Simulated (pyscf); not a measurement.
O=Cr(=O)(F)–F (SMILES [O]=[Cr](=[O])([F])[F]) + H₂ (SMILES [H][H]) → O=CrH(=O)–F (SMILES [O]=[CrH](=[O])[F]) + HF (SMILES F) (four-centre exchange; singlet surface; Cr–F, H–H broken, Cr–H, F–H formed). Structures and frequencies: ωB97X-D3(BJ)/def2-SVP in PySCF. Energies in eV from the separated reactants.

```
level                   barrier  reaction energy
----------------------  -------  ---------------
ωB97X-D3(BJ)/def2-TZVP     1.48            +0.59
PBE/def2-TZVP               [?]              [?]
r²SCAN/def2-TZVP           1.38            +0.96
B3LYP-D3(BJ)/def2-TZVP     1.46            +0.70
M06-2X/def2-TZVP            [?]            +0.41
ωB97M-D3(BJ)/def2-TZVP     1.45            +0.47
```

Task: Some entries are withheld; supply them.

Result: 
- PBE/def2-TZVP, barrier: 1.30
- PBE/def2-TZVP, reaction energy: +0.89
- M06-2X/def2-TZVP, barrier: 1.52

The functionals in the table span 0.22 eV in this barrier, from PBE to M06-2X. At the saddle there is also a short Cr–H contact that neither side keeps. This is the saddle that the search found; another between the same sides may lie lower.
